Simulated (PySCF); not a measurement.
Isomers of C5H9N, one GFN2-xTB conformer each. Single-point energies are computed at CAM-B3LYP/def2-SVPD (PySCF, gas phase, no added dispersion term), electronic only.

```tsv
SMILES	GFN2-xTB relative energy (kcal/mol)
C#CCN(C)C	44.1
CC(C)[C@H]1C=N1	44.6
N=C1CCCC1	0.0
C#C[C@H](C)NC	44.8
```

Conformers: `[CH:1]#[C:2][CH2:3][N:4]([CH3:5])[CH3:6]` with C2–C3–N4–C5 -64°; `[CH3:1][CH:2]([CH3:3])[C@H:4]1[CH:5]=[N:6]1` with C1–C2–C4–C5 -144°; `[NH:1]=[C:2]1[CH2:3][CH2:4][CH2:5][CH2:6]1` with N1–C2–C3–C4 169°, C2–C3–C4–C5 31°, C3–C4–C5–C6 -39°, C4–C5–C6–C2 32°; `[CH:1]#[C:2][C@H:3]([CH3:4])[NH:5][CH3:6]` with C2–C3–N5–C6 -64°.

**Question.** What does CAM-B3LYP/def2-SVPD give for the same structures?

**Answer.** 
| SMILES | CAM-B3LYP/def2-SVPD E (Eh) | CAM-B3LYP/def2-SVPD (kcal/mol) | GFN2-xTB (kcal/mol) | point group |
| --- | --- | --- | --- | --- |
| N=C1CCCC1 | -250.38101 | 0.0 | 0.0 | – |
| CC(C)[C@H]1C=N1 | -250.30988 | 44.6 | 44.6 | C1 |
| C#C[C@H](C)NC | -250.30616 | 47.0 | 44.8 | C1 |
| C#CCN(C)C | -250.29491 | 54.0 | 44.1 | C1 |

Both levels put the same isomer lowest; measured from each level's own lowest isomer, the values differ by up to 9.9 kcal/mol (C#CCN(C)C: 44.1 against 54.0). As drawn, the lowest has a C=N bond and an N–H bond, which the highest lacks; the highest has a C≡C bond, which the lowest lacks. Neighbours under 2.5 kcal/mol apart (CC(C)[C@H]1C=N1 and C#C[C@H](C)NC) can change places with a better method, another conformer or zero-point energy.

**Question.** Which frontier levels, dipoles and rotational constants go with these structures?

**Answer.** 
```json
{"SMILES": "N=C1CCCC1", "HOMO (eV, CAM-B3LYP/def2-SVPD)": "-8.48", "LUMO (eV)": "1.11", "dipole (D)": "2.50", "A, B, C (MHz)": "6680, 3369, 2423"}
{"SMILES": "CC(C)[C@H]1C=N1", "HOMO (eV, CAM-B3LYP/def2-SVPD)": "-8.96", "LUMO (eV)": "0.54", "dipole (D)": "2.25", "A, B, C (MHz)": "6493, 2696, 2085"}
{"SMILES": "C#C[C@H](C)NC", "HOMO (eV, CAM-B3LYP/def2-SVPD)": "-8.10", "LUMO (eV)": "1.34", "dipole (D)": "0.49", "A, B, C (MHz)": "4208, 3234, 1986"}
{"SMILES": "C#CCN(C)C", "HOMO (eV, CAM-B3LYP/def2-SVPD)": "-7.82", "LUMO (eV)": "1.32", "dipole (D)": "0.97", "A, B, C (MHz)": "8185, 2206, 1861"}
```

Cost: 4 timed runs behind this (TDDFT CAM-B3LYP/def2-SVPD; inputs of 15 atoms) took 32 to 38 s of wall time each, on one thread (processor not recorded).
